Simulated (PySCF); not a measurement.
Molecule: SMILES N[SiH2]N, H6N2Si.

Geometry:
```
atom   x (Å)   y (Å)   z (Å)
  N1  -1.352   0.402  -0.347
 Si2   0.001  -0.292   0.463
  N3   1.415   0.057  -0.461
  H4  -1.582   0.148  -1.300
  H5  -2.175   0.674   0.178
  H6  -0.091   0.282   1.847
  H7   0.042  -1.787   0.607
  H8   2.220  -0.555  -0.407
  H9   1.684   1.014  -0.656
```

Spin–spin couplings on one PBE0-D3(BJ)/def2-SVP geometry, PySCF 2.14, gas phase, non-relativistic, equivalent pairs averaged; isotopes ²⁹Si, ¹H, ¹⁵N; functional B3LYP.

Question: How do the couplings (Hz) change with the basis set? Times are CPU seconds on 1 thread of an Arm Neoverse V1, shared host. Far from the basis limit: 6-31G*, pcJ-0, def2-TZVP, cc-pVTZ.

Answer: 
| basis set | functions | ¹J(Si2,H6) | ¹J(N1,H4) | ¹J(N1,Si2) | ²J(H6,H7) | ²J(H4,H5) | ²J(N1,H6) | ²J(N1,N3) | core-s |
| --- | --- | --- | --- | --- | --- | --- | --- | --- | --- |
| 6-31G* | 58 | -184.5 | -75.6 | 22.5 | 19.2 | -6.8 | -6.5 | 4.3 | 4.8 |
| pcJ-0 | 61 | -215.2 | -66.7 | 15.7 | 22.7 | -5.4 | -6.0 | 5.1 | 5.6 |
| def2-TZVP | 135 | -178.0 | -75.0 | 17.4 | 19.5 | -6.7 | -7.5 | 5.1 | 13 |
| pcJ-1 | 145 | -224.3 | -80.4 | 20.7 | 23.4 | -5.8 | -7.8 | 5.3 | 14 |
| cc-pVTZ | 178 | -165.2 | -67.7 | 15.9 | 19.0 | -5.5 | -6.5 | 4.4 | 20 |
| aug-cc-pVTZ-J | 280 | -226.9 | -81.8 | 19.7 | 24.8 | -6.0 | -8.2 | 5.0 | 42 |
| pcJ-2 | 300 | -227.9 | -81.0 | 19.9 | 24.4 | -5.5 | -8.1 | 4.9 | 45 |

The Fermi-contact term samples the wavefunction at the nucleus, which is why sets with added tight s functions (names with J) are made for couplings.
